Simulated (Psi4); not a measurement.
# BF2 (SMILES F[B]F): UCAM-B3LYP/cc-pVTZ

Aim: the energy change on altering one bond length of BF2 at UCAM-B3LYP/cc-pVTZ, from 2 runs. 

Program for the calculation: Psi4 1.11.

## (1) The system as given

BF2 has 3 atoms, charge 0, and is taken as a doublet. As SMILES, `F[B]F`. The coordinates come from a PBE0-D4/def2-TZVP relaxation.

Bond lengths: F1–B2 1.306 Å, B2–F3 1.306 Å. Angles: F1–B2–F3 121.1°.

## (2) Energy and gradient at UCAM-B3LYP/cc-pVTZ

Input file input.json:

```json
{
  "schema_name": "qcschema_input",
  "schema_version": 1,
  "molecule": {
    "schema_name": "qcschema_molecule",
    "schema_version": 2,
    "symbols": ["F", "B", "F"],
    "geometry": [0.96961847, -1.97344099, 0.30235618, 0.52723359, 0.45447913, 0.34260735, -1.51726111, 1.39631863, -0.67009688],
    "molecular_charge": 0,
    "molecular_multiplicity": 2,
    "fix_symmetry": "c1"
  },
  "driver": "gradient",
  "model": {
    "method": "cam-b3lyp",
    "basis": "cc-pVTZ"
  },
  "keywords": {
    "reference": "uks",
    "puream": true,
    "e_convergence": 1e-09,
    "d_convergence": 1e-08,
    "scf_type": "pk",
    "dft_radial_points": 99,
    "dft_spherical_points": 590,
    "maxiter": 100,
    "scf_properties": ["DIPOLE", "MAYER_INDICES", "MULLIKEN_CHARGES"]
  }
}
```

On the command line:

```console
$ psi4 --qcschema input.json -n 1 --memory 1600MB
```

stdout:

```text
[...]
  Running in c1 symmetry.
[...]
  Nuclear repulsion =   55.302284354231006
[...]
  Multiplicity = 2
[...]
  Nalpha       = 12
  Nbeta        = 11
[...]
    Number of basis functions: 90
[...]
   @UKS iter   1:  -224.53685789471407   -5.46182e-01   5.35566e-03 ADIIS/DIIS
[...]
   @UKS iter  11:  -224.60067197516099   -4.46221e-12   5.05681e-09 DIIS
[...]
   @S^2 Observed:                7.512837888E-01
[...]
    Orbital Energies [Eh]
    ---------------------
    Alpha Occupied:
       1A    -24.802868     2A    -24.802851     3A     -6.961444
       4A     -1.350847     5A     -1.324513     6A     -0.682329
       7A     -0.639995     8A     -0.595268     9A     -0.593272
      10A     -0.537134    11A     -0.526322    12A     -0.315514
    Alpha Virtual:
      13A      0.022112    14A      0.137299    15A      0.143045
      16A      0.204899    17A      0.210023    18A      0.380630
      19A      0.409377    20A      0.463956    21A      0.525841
      22A      0.542715    23A      0.560539    24A      0.655812
      25A      0.862312    26A      0.873117    27A      0.883873
[...]
  @UKS Final Energy:  -224.60067197516099
   => Energetics <=
    Nuclear Repulsion Energy =             55.3022843542310056
    One-Electron Energy =                -421.1941909691811929
    Two-Electron Energy =                 159.8207516143821749
    DFT Exchange-Correlation Energy =     -18.5295169745929833
    Empirical Dispersion Energy =           0.0000000000000000
    VV10 Nonlocal Energy =                  0.0000000000000000
    Total Energy =                       -224.6006719751609921
[...]
 Multipole Moments:
 ------------------------------------------------------------------------------------
     Multipole            Electronic (a.u.)      Nuclear  (a.u.)        Total (a.u.)
 ------------------------------------------------------------------------------------
 L = 1.  Multiply by 2.5417464519 to convert [e a0] to [Debye]
 Dipole X            :          0.2517020           -0.1595680            0.0921340
 Dipole Y            :          0.1966313           -0.1247259            0.0719053
 Dipole Z            :         -0.0000000           -0.0000000           -0.0000000
 Magnitude           :                                                    0.1168720
[...]
  Mulliken Charges: (a.u.)
   Center  Symbol    Alpha    Beta     Spin     Total
       1     F     4.58579  4.55097  0.03481 -0.13676
       2     B     2.82840  1.89803  0.93037  0.27357
       3     F     4.58581  4.55099  0.03482 -0.13681
   Total alpha = 12.00000, Total beta = 11.00000, Total charge = -0.00000
  Mayer Bond Indices:
  Total Bond Index:
  Irrep: 1 Size: 3 x 3
[...]
  -Total Gradient:
     Atom            X                  Y                   Z
    ------   -----------------  -----------------  -----------------
       1        0.000445140242    -0.001272316389     0.000000000000
       2        0.000723862827     0.000522844221    -0.000000000000
       3       -0.001163161029     0.000754038733     0.000000000000
[...]
```

The result, in JSON:

```text
{
 "driver": "gradient",
 "model": {
  "method": "cam-b3lyp",
  "basis": "cc-pVTZ"
 },
 "success": true,
 "return_result": [0.00044514024187290724, -0.0012723163888794242, 2.5325882143364634e-15, 0.0007238628274559566, 0.0005228442212891482, -1.3800799592275654e-14, -0.0011631610289875027, 0.0007540387329810494, 4.5330431681938375e-14],
 "properties": {
  "calcinfo_nbasis": 90,
  "calcinfo_nmo": 90,
  "calcinfo_nalpha": 12,
  "calcinfo_nbeta": 11,
  "calcinfo_natom": 3,
  "nuclear_repulsion_energy": 55.302284354231006,
  "return_energy": -224.600671975161,
  "return_gradient": [0.00044514024187290724, -0.0012723163888794242, 2.5325882143364634e-15, 0.0007238628274559566, 0.0005228442212891482, -1.3800799592275654e-14, -0.0011631610289875027, 0.0007540387329810494, 4.5330431681938375e-14],
  "scf_one_electron_energy": -421.1941909691812,
  "scf_two_electron_energy": 159.82075161438217,
  "scf_xc_energy": -18.529516974592983,
  "scf_dipole_moment": [0.09213402223902589, 0.07190534932164266, -1.1923313763663467e-15],
  "scf_total_energy": -224.600671975161,
  "scf_total_gradient": [0.00044514024187290724, -0.0012723163888794242, 2.5325882143364634e-15, 0.0007238628274559566, 0.0005228442212891482, -1.3800799592275654e-14, -0.0011631610289875027, 0.0007540387329810494, 4.5330431681938375e-14],
  "scf_iterations": 11
 }
}
```

It took 17 s on 1 thread of Intel Xeon 6975P-C (Granite Rapids), shared host; peak memory 0.8 GiB.

## (3) The distorted shape, same level

Input file job.inp:

```
memory 1.6 GB

molecule system {
  0 2
  F      0.583336    -1.429774     0.153609
  B      0.279000     0.240500     0.181300
  F     -0.802900     0.738900    -0.354600
  symmetry c1
}

set globals {
  basis cc-pVTZ
  reference uks
  puream true
  e_convergence 1e-09
  d_convergence 1e-08
  scf_type pk
  dft_radial_points 99
  dft_spherical_points 590
  maxiter 100
}

result, w = gradient("cam-b3lyp", return_wfn=True)
oeprop(w, "MULLIKEN_CHARGES", "QUADRUPOLE", "MAYER_INDICES", title="CAM-B3LYP")
```

On the command line:

```console
$ psi4 -n 1 job.inp job.out
```

job.out:

```text
[...]
  Running in c1 symmetry.
[...]
  Nuclear repulsion =   48.593030245616106
[...]
  Multiplicity = 2
[...]
  Nalpha       = 12
  Nbeta        = 11
[...]
    Number of basis functions: 90
[...]
   @UKS iter   1:  -224.44476502417501   -7.29011e-01   5.97766e-03 DIIS/ADIIS
[...]
   @UKS iter  13:  -224.53920550158614   -3.55271e-12   5.11284e-09 DIIS
[...]
   @S^2 Observed:                7.532750799E-01
[...]
  @UKS Final Energy:  -224.53920550158614
   => Energetics <=
    Nuclear Repulsion Energy =             48.5930302456161058
    One-Electron Energy =                -408.1441881449472930
    Two-Electron Energy =                 153.4366864303405578
    DFT Exchange-Correlation Energy =     -18.4247340325954951
    Empirical Dispersion Energy =           0.0000000000000000
    VV10 Nonlocal Energy =                  0.0000000000000000
    Total Energy =                       -224.5392055015861388
[...]
  -Total Gradient:
     Atom            X                  Y                   Z
    ------   -----------------  -----------------  -----------------
       1        0.020171879041    -0.108202764675    -0.000000000000
       2        0.009142969742     0.090642323342     0.000000000000
       3       -0.029313534019     0.017568751549     0.000000000000
[...]
 Multipole Moments:
 ------------------------------------------------------------------------------------
     Multipole            Electronic (a.u.)      Nuclear  (a.u.)        Total (a.u.)
 ------------------------------------------------------------------------------------
 L = 1.  Multiply by 2.5417464519 to convert [e a0] to [Debye]
 Dipole X            :          0.0516616           -0.1503392           -0.0986777
 Dipole Y            :          0.9937407           -0.1858635            0.8078771
 Dipole Z            :          0.0000000            0.0000000            0.0000000
 Magnitude           :                                                    0.8138813
 L = 2.  Multiply by 1.3450342976 to convert [e a0^2] to [Debye ang]
 Quadrupole XX       :        -49.7859552           37.4137989          -12.3721563
 Quadrupole XY       :         48.4065550          -47.2142017            1.1923533
[...]
  Mulliken Charges: (a.u.)
   Center  Symbol    Alpha    Beta     Spin     Total
       1     F     4.73077  4.61295  0.11782 -0.34372
       2     B     2.71414  1.85832  0.85582  0.42754
       3     F     4.55510  4.52873  0.02636 -0.08383
   Total alpha = 12.00000, Total beta = 11.00000, Total charge = -0.00000
  Mayer Bond Indices:
  Total Bond Index:
  Irrep: 1 Size: 3 x 3
[...]
```

Wall time 18 s (1 thread of Intel Xeon 6975P-C (Granite Rapids), shared host); peak memory 0.78 GiB.

## (4) Summary of results

At UCAM-B3LYP/cc-pVTZ:

| quantity | value |
| --- | --- |
| first shape: total energy | -224.60067 Eh |
| first shape: dipole moment | 0.30 D |
| first shape: HOMO energy (highest over α and β) | -8.59 eV |
| first shape: LUMO energy (lowest over α and β) | -1.35 eV |
| first shape: ⟨S²⟩ | 0.751 |
| first shape: largest force on an atom | 0.071 eV/Å |
| distorted shape: total energy | -224.53921 Eh |
| distorted shape: dipole moment | 2.07 D |
| distorted shape: HOMO energy (highest over α and β) | -9.79 eV |
| distorted shape: LUMO energy (lowest over α and β) | -2.56 eV |
| distorted shape: ⟨S²⟩ | 0.753 |
| distorted shape: largest force on an atom | 5.660 eV/Å |
| energy change with the F1–B2 bond stretched from 1.306 to 1.698 Å | 1.673 eV |

In words: With the F1–B2 bond stretched from 1.306 to 1.698 Å the energy rises by 1.67 eV (161 kJ/mol). The first shape isn't relaxed at this level, so the change isn't measured from a minimum. Mulliken charges (first shape) run from -0.14 on F3 to +0.27 on B2; they depend strongly on the basis. Mulliken charges (distorted shape) run from -0.34 on F1 to +0.43 on B2.
